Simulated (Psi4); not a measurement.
# CH3NO (formaldoxime) at r2SCAN/def2-TZVP

Aim: the vertical singlet–triplet gap of CH3NO (formaldoxime) at r2SCAN/def2-TZVP, from 2 runs. 

The results are computed with Psi4 1.11.

## Step 1: Starting point

CH3NO: 6 atoms, total charge 0, spin state singlet. As SMILES, `C=NO`. The coordinates come from a PBE0-D4/def2-TZVP relaxation. This is one conformer, not always the lowest.

Bond lengths: C1–N2 1.263 Å, N2–O3 1.378 Å, C1–H4 1.083 Å, C1–H5 1.089 Å, O3–H6 0.961 Å. Angles: C1–N2–O3 112.0°, N2–C1–H4 116.5°, N2–C1–H5 122.7°, N2–O3–H6 103.2°, H4–C1–H5 120.7°.

## Step 2: Energy and forces at r2SCAN/def2-TZVP

The input, ch3no.dat:

```
memory 1600 mb

molecule {
  C
  N 1 1.262977
  O 2 1.378233 1 111.99986
  H 1 1.083048 2 116.52662 3 -179.99939
  H 1 1.089171 4 120.72652 2 179.99969
  H 3 0.961441 2 103.22024 1 179.99954
  symmetry c1
  no_reorient
  no_com
}

set puream true
set e_convergence 1e-09
set d_convergence 1e-08
set scf_type pk
set dft_radial_points 99
set dft_spherical_points 590

result, w = gradient("r2scan/def2-TZVP", return_wfn=True)
oeprop(w, "QUADRUPOLE", "LOWDIN_CHARGES", "MULLIKEN_CHARGES", title="R2SCAN")
```

The run is started by

```bash
$ psi4 ch3no.dat ch3no.out -n 1
```

ch3no.out, cut to the lines that bear on the results:

```text
[...]
  Running in c1 symmetry.
[...]
  Nuclear repulsion =   71.337752990230015
[...]
  Multiplicity = 1
[...]
  Nalpha       = 12
  Nbeta        = 12
[...]
    Number of basis functions: 111
[...]
   @RKS iter   1:  -169.58014140736501   -2.67126e-01   6.20622e-03 ADIIS/DIIS
[...]
   @RKS iter  11:  -169.79264894005530   -5.25802e-12   9.59052e-09 DIIS
[...]
    Orbital Energies [Eh]
    ---------------------
    Doubly Occupied:
       1A    -19.000816     2A    -14.219944     3A    -10.063224
       4A     -1.063910     5A     -0.832343     6A     -0.583751
       7A     -0.504080     8A     -0.439454     9A     -0.390040
      10A     -0.389744    11A     -0.252539    12A     -0.245159
[...]
  @RKS Final Energy:  -169.79264894005530
   => Energetics <=
    Nuclear Repulsion Energy =             71.3377529902300154
    One-Electron Energy =                -372.0434306298040497
    Two-Electron Energy =                 152.8162538924683247
    DFT Exchange-Correlation Energy =     -21.9032251929495629
    Empirical Dispersion Energy =           0.0000000000000000
    VV10 Nonlocal Energy =                  0.0000000000000000
    Total Energy =                       -169.7926489400553010
[...]
  -Total Gradient:
     Atom            X                  Y                   Z
    ------   -----------------  -----------------  -----------------
       1        0.000000699023     0.000025330711     0.007736543413
       2       -0.000001294280    -0.010706258042    -0.004229909593
       3        0.000000606993     0.011477401456    -0.000555606002
       4        0.000000414254    -0.000078422276    -0.000282475935
       5       -0.000000566546     0.000521368299     0.000533057228
       6        0.000000141756    -0.001018313886    -0.003263625480
[...]
 Multipole Moments:
 ------------------------------------------------------------------------------------
     Multipole            Electronic (a.u.)      Nuclear  (a.u.)        Total (a.u.)
 ------------------------------------------------------------------------------------
 L = 1.  Multiply by 2.5417464519 to convert [e a0] to [Debye]
 Dipole X            :          0.0000005            0.0000026            0.0000031
 Dipole Y            :         -0.3633761            0.3287213           -0.0346548
 Dipole Z            :          1.3959363           -1.4310222           -0.0350859
 Magnitude           :                                                    0.0493150
 L = 2.  Multiply by 1.3450342976 to convert [e a0^2] to [Debye ang]
 Quadrupole XX       :        -14.1538214            0.0000000          -14.1538214
 Quadrupole XY       :         -0.0000528            0.0000589            0.0000061
[...]
  Mulliken Charges: (a.u.)
   Center  Symbol    Alpha    Beta     Spin     Total
       1     C     3.06658  3.06658  0.00000 -0.13315
       2     N     3.55575  3.55575  0.00000 -0.11151
       3     O     4.16095  4.16095  0.00000 -0.32190
       4     H     0.43359  0.43359  0.00000  0.13282
       5     H     0.44644  0.44644  0.00000  0.10712
       6     H     0.33669  0.33669  0.00000  0.32662
   Total alpha = 12.00000, Total beta = 12.00000, Total charge = -0.00000
  Lowdin Charges: (a.u.)
   Center  Symbol    Alpha    Beta     Spin     Total
[...]
```

Run time: 42 s. Hardware: 1 thread of Intel Xeon Platinum 8488C (Sapphire Rapids), shared host; peak memory 0.64 GiB.

## Step 3: The triplet, same level

The input, ch3no.xyz:

```xyz
6
CH3NO
C     -0.641460     0.275060    -0.529500
N     -0.060370    -0.588400     0.185960
O      1.092090    -0.094130     0.757850
H     -1.557810    -0.036720    -1.015390
H     -0.256650     1.285210    -0.662960
H      1.424190    -0.841030     1.264030
```

The input, run.py:

```python
import psi4

psi4.set_memory(1600000000)
psi4.set_num_threads(1)
psi4.set_output_file('ch3no.out', False)

with open('ch3no.xyz') as f:
    atoms = ''.join(f.readlines()[2:])
m = psi4.geometry('0 3\n' + atoms + 'symmetry c1\nno_reorient\nno_com')

options = {'reference': 'uks', 'puream': True, 'e_convergence': 1e-09, 'd_convergence': 1e-08, 'scf_type': 'pk', 'dft_radial_points': 99, 'dft_spherical_points': 590, 'maxiter': 100}
psi4.set_options(options)

e_tot, wfn = psi4.gradient('r2scan/def2-TZVP', return_wfn=True)
print('gradient / Eh bohr^-1')
print(e_tot.np.round(6))
print(f'energy = {wfn.energy():.10f} Eh')
```

The run is started by

```bash
$ python run.py
```

ch3no.out, cut to the lines that bear on the results:

```text
[...]
  Running in c1 symmetry.
[...]
  Nuclear repulsion =   71.337756124117377
[...]
  Multiplicity = 3
[...]
  Nalpha       = 13
  Nbeta        = 11
[...]
    Number of basis functions: 111
[...]
   @UKS iter   1:  -169.32899899069247   -1.59833e-02   7.07845e-03 DIIS/ADIIS
[...]
   @UKS iter  15:  -169.64096036342141   -1.76215e-12   2.18422e-09 DIIS
[...]
   @S^2 Observed:                2.012057270E+00
[...]
  @UKS Final Energy:  -169.64096036342141
   => Energetics <=
    Nuclear Repulsion Energy =             71.3377561241173765
    One-Electron Energy =                -371.6205605819532138
    Two-Electron Energy =                 152.5967760292751905
    DFT Exchange-Correlation Energy =     -21.9549319348607952
    Empirical Dispersion Energy =           0.0000000000000000
    VV10 Nonlocal Energy =                  0.0000000000000000
    Total Energy =                       -169.6409603634214136
[...]
 Multipole Moments:
 ------------------------------------------------------------------------------------
     Multipole            Electronic (a.u.)      Nuclear  (a.u.)        Total (a.u.)
 ------------------------------------------------------------------------------------
 L = 1.  Multiply by 2.5417464519 to convert [e a0] to [Debye]
 Dipole X            :         -7.3425159            7.7008229            0.3583070
 Dipole Y            :          5.2170469           -5.3177271           -0.1006802
 Dipole Z            :         -6.8548693            7.1303146            0.2754453
 Magnitude           :                                                    0.4630232
[...]
  -Total Gradient:
     Atom            X                  Y                   Z
    ------   -----------------  -----------------  -----------------
       1        0.086484944029    -0.157353656868     0.117554365394
       2       -0.098817857172     0.169575173313    -0.130394704772
       3        0.011995795739    -0.017287521776     0.014561473991
       4       -0.001269138741    -0.002643137779     0.000174949533
       5        0.002798316063     0.000770302562     0.001554720736
       6       -0.001342845758     0.006876111534    -0.003526378403
[...]
```

On the terminal:

```text
gradient / Eh bohr^-1
[[ 0.086485 -0.157354  0.117554]
 [-0.098818  0.169575 -0.130395]
 [ 0.011996 -0.017288  0.014561]
 [-0.001269 -0.002643  0.000175]
 [ 0.002798  0.00077   0.001555]
 [-0.001343  0.006876 -0.003526]]
energy = -169.6409603634 Eh
```

Wall time 75 s (1 thread of Intel Xeon Platinum 8488C (Sapphire Rapids), shared host); peak memory 0.64 GiB.

## Step 4: Summary of results

Level: r2SCAN/def2-TZVP.

```
                                        quantity          value
                           singlet: total energy  -169.79265 Eh
                          singlet: dipole moment         0.13 D
                            singlet: HOMO energy       -6.67 eV
                            singlet: LUMO energy       -1.10 eV
                          singlet: HOMO–LUMO gap        5.57 eV
               singlet: largest force on an atom     0.592 eV/Å
                           triplet: total energy  -169.64096 Eh
                          triplet: dipole moment         1.18 D
     triplet: HOMO energy (highest over α and β)       -2.72 eV
                                   triplet: ⟨S²⟩          2.012
               triplet: largest force on an atom    12.117 eV/Å
vertical energy of the triplet above the singlet       4.128 eV
```

What this shows: At this shape the triplet lies 4.13 eV (95 kcal/mol) above the singlet. The largest force (singlet) is 0.59 eV/Å: the shape isn't a stationary point for this species at this level.
